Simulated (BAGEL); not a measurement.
# B3LYP/def2-SVPD (density fitting with cc-pvqz-jkfit) run of C2H3NO (Nitrosoethylene)

Aim: the energy change on altering one bond length of C2H3NO (Nitrosoethylene) at B3LYP/def2-SVPD (density fitting with cc-pvqz-jkfit), from 2 runs. 

Program for the calculation: BAGEL 1.2.2.

## 1. Starting point

C2H3NO has 7 atoms, charge 0, and is taken as a singlet. SMILES: `C=CN=O`. Geometry: relaxed at PBE0-D4/def2-TZVP. This is one conformer, not always the lowest.

Bond lengths: C1–C2 1.328 Å, C2–N3 1.420 Å, N3–O4 1.204 Å, C1–H5 1.082 Å, C1–H6 1.084 Å, C2–H7 1.088 Å. Angles: C1–C2–N3 116.9°, C2–N3–O4 113.9°, C1–C2–H7 125.8°, N3–C2–H7 117.3°, C2–C1–H5 122.0°, C2–C1–H6 119.3°, H5–C1–H6 118.6°.

## 2. A single-point energy at B3LYP/def2-SVPD (density fitting with cc-pvqz-jkfit)

job.json reads:

```json
{ "bagel" : [

{
  "title" : "molecule",
  "basis" : "def2-svpd.json",
  "df_basis" : "cc-pvqz-jkfit",
  "angstrom" : true,
  "geometry" : [
    { "atom" : "C", "xyz" : [    0.081850,    0.997050,   -0.386810 ] },
    { "atom" : "C", "xyz" : [   -0.095350,   -0.104120,    0.334780 ] },
    { "atom" : "N", "xyz" : [    0.136670,   -1.344100,   -0.316900 ] },
    { "atom" : "O", "xyz" : [   -0.039770,   -2.304690,    0.387270 ] },
    { "atom" : "H", "xyz" : [   -0.071800,    1.985550,    0.026660 ] },
    { "atom" : "H", "xyz" : [    0.389990,    0.909370,   -1.422820 ] },
    { "atom" : "H", "xyz" : [   -0.401600,   -0.139060,    1.377820 ] }
  ]
},
{ "title" : "ks", "xc_func" : "b3lyp", "charge" : 0 },
{ "title" : "print", "file" : "orbitals.molden", "orbitals" : true }

]}
```

The basis set def2-SVPD is read from a file made from the Basis Set Exchange's data (not shown).

Command:

```console
$ BAGEL_NUM_THREADS=1 BAGEL job.json > job.out
```

The program printed:

```text
* using 1 threads per process

  ===============================================================
  ===============================================================

  *** Geometry ***

  { "atom" : "C", "xyz" : [      0.154674,      1.884151,     -0.730965 ] },
  { "atom" : "C", "xyz" : [     -0.180185,     -0.196758,      0.632643 ] },
  { "atom" : "N", "xyz" : [      0.258269,     -2.539981,     -0.598854 ] },
  { "atom" : "O", "xyz" : [     -0.075154,     -4.355233,      0.731834 ] },
  { "atom" : "H", "xyz" : [     -0.135682,      3.752146,      0.050380 ] },
  { "atom" : "H", "xyz" : [      0.736974,      1.718460,     -2.688740 ] },
  { "atom" : "H", "xyz" : [     -0.758914,     -0.262785,      2.603702 ] },

  Number of auxiliary basis functions:      577

  Since a DF basis is specified, we compute 2- and 3-index integrals:
    o Being stored without compression. Storage requirement is 0.053 GB

  Number of basis functions:      107
  Number of electrons      :       30

    * METHOD: MOLECULE                             0.30

  *** Kohn-Sham DFT ***

    * Removing 12319 points whose weight is below 1.00e-10
    * Grid points: 92023

  === Nuclear Repulsion ===
   105.2342729189

       - DIIS with orbital gradients will be used.

  === KS iteration (b3lyp / def2-svpd.json) ===
      0       -174.74752135          0.11967669           0.33
      1       -140.79567316          0.18316562           0.33
      2       -151.11116564          0.19280142           0.35
      3       -194.30845743          0.10033367           0.35
      4       -203.16629894          0.08059448           0.36
      5       -204.50476023          0.06794302           0.35
      6       -207.39528990          0.02667799           0.33
      7       -207.37000325          0.02662248           0.32
      8       -207.66765530          0.01256691           0.32
      9       -207.71386391          0.00756276           0.32
     10       -207.73887729          0.00073781           0.32
     11       -207.73917250          0.00011244           0.35
     12       -207.73917443          0.00009827           0.35
     13       -207.73917905          0.00000892           0.34
     14       -207.73917909          0.00000396           0.33
     15       -207.73917909          0.00000125           0.32
     16       -207.73917910          0.00000018           0.35
     17       -207.73917910          0.00000008           0.36
     18       -207.73917910          0.00000002           0.36
     19       -207.73917910          0.00000001           0.37
    * SCF iteration converged.

    * Permanent dipole moment:
           (    0.071316,    -1.322626,    -0.097279) a.u.

    * METHOD: KS                                   7.26

    * METHOD: PRINT                                0.02

  ===============================================================
```

Wall time 7.8 s (1 thread of Arm Neoverse V2, shared host); peak memory 0.47 GiB.

## 3. The distorted shape

input.json reads:

```json
{ "bagel": [

{
  "title": "molecule",
  "basis": "def2-svpd.json",
  "df_basis": "cc-pvqz-jkfit",
  "angstrom": true,
  "geometry": [
    { "atom": "C", "xyz": [    0.158679,    0.502777,   -0.593555 ] },
    { "atom": "C", "xyz": [   -0.018521,   -0.598393,    0.128035 ] },
    { "atom": "N", "xyz": [    0.213499,   -1.838373,   -0.523645 ] },
    { "atom": "O", "xyz": [    0.037059,   -2.798963,    0.180525 ] },
    { "atom": "H", "xyz": [   -0.071800,    1.985550,    0.026660 ] },
    { "atom": "H", "xyz": [    0.466819,    0.415097,   -1.629565 ] },
    { "atom": "H", "xyz": [   -0.324771,   -0.633333,    1.171075 ] }
  ]
},
{ "title": "ks", "xc_func": "b3lyp" },
{ "title": "print", "file": "orbitals.molden", "orbitals": true }

]}
```

The basis set def2-SVPD is read from a file made from the Basis Set Exchange's data (not shown).

Command:

```console
$ BAGEL_NUM_THREADS=1 BAGEL input.json > input.out
```

The program printed:

```text
* using 1 threads per process

  ===============================================================
  ===============================================================

  *** Geometry ***

  { "atom" : "C", "xyz" : [      0.299860,      0.950111,     -1.121656 ] },
  { "atom" : "C", "xyz" : [     -0.035000,     -1.130799,      0.241951 ] },
  { "atom" : "N", "xyz" : [      0.403455,     -3.474021,     -0.989546 ] },
  { "atom" : "O", "xyz" : [      0.070031,     -5.289274,      0.341143 ] },
  { "atom" : "H", "xyz" : [     -0.135682,      3.752146,      0.050380 ] },
  { "atom" : "H", "xyz" : [      0.882160,      0.784420,     -3.079432 ] },
  { "atom" : "H", "xyz" : [     -0.613728,     -1.196826,      2.213011 ] },

  Number of auxiliary basis functions:      577

  Since a DF basis is specified, we compute 2- and 3-index integrals:
    o Being stored without compression. Storage requirement is 0.053 GB

  Number of basis functions:      107
  Number of electrons      :       30

    * METHOD: MOLECULE                             0.29

  *** Kohn-Sham DFT ***

    * Removing 11744 points whose weight is below 1.00e-10
    * Grid points: 92598

  === Nuclear Repulsion ===
   103.6513229310

       - DIIS with orbital gradients will be used.

  === KS iteration (b3lyp / def2-svpd.json) ===
      0       -175.16319645          0.11857895           0.36
      1       -142.54720509          0.16798216           0.36
      2       -155.13666766          0.18895851           0.35
      3       -195.42061840          0.09423704           0.34
      4       -204.05022147          0.07581643           0.33
      5       -202.77786125          0.09278012           0.35
      6       -205.39793595          0.05245554           0.36
      7       -206.93401686          0.03670351           0.36
      8       -207.50735123          0.01829807           0.36
      9       -207.61934408          0.00909538           0.37
     10       -207.65992518          0.00175473           0.34
     11       -207.66123974          0.00071198           0.33
     12       -207.66149729          0.00018143           0.34
     13       -207.66151405          0.00004597           0.33
     14       -207.66151462          0.00003331           0.32
     15       -207.66151521          0.00001249           0.35
     16       -207.66151528          0.00000382           0.36
     17       -207.66151528          0.00000073           0.36
     18       -207.66151528          0.00000034           0.35
     19       -207.66151528          0.00000016           0.34
     20       -207.66151528          0.00000006           0.36
     21       -207.66151528          0.00000004           0.36
     22       -207.66151528          0.00000003           0.36
     23       -207.66151528          0.00000000           0.36
    * SCF iteration converged.

    * Permanent dipole moment:
           (    0.065935,    -1.223853,    -0.089821) a.u.

    * METHOD: KS                                   8.81

    * METHOD: PRINT                                0.02

  ===============================================================
```

Wall time 9.3 s (1 thread of Arm Neoverse V2, shared host); peak memory 0.47 GiB.

## 4. Outcome

Level: B3LYP/def2-SVPD (density fitting with cc-pvqz-jkfit).

```
                                                         quantity          value
                                        first shape: total energy  -207.73918 Eh
                                       first shape: dipole moment         3.38 D
                                         first shape: HOMO energy       -6.49 eV
                                         first shape: LUMO energy       -3.16 eV
                                       first shape: HOMO–LUMO gap        3.32 eV
                                    distorted shape: total energy  -207.66152 Eh
                                   distorted shape: dipole moment         3.12 D
                                     distorted shape: HOMO energy       -6.58 eV
                                     distorted shape: LUMO energy       -3.23 eV
                                   distorted shape: HOMO–LUMO gap        3.35 eV
energy change with the C1–H5 bond stretched from 1.082 to 1.624 Å       2.113 eV
```

One bond (distorted shape) is far stretched, which a spin-restricted single reference describes badly; a broken-symmetry solution may lie lower. With the C1–H5 bond stretched from 1.082 to 1.624 Å the energy rises by 2.11 eV (49 kcal/mol). The first shape isn't relaxed at this level, so the change isn't measured from a minimum. A restricted reference can't describe the breaking bond well at this length.
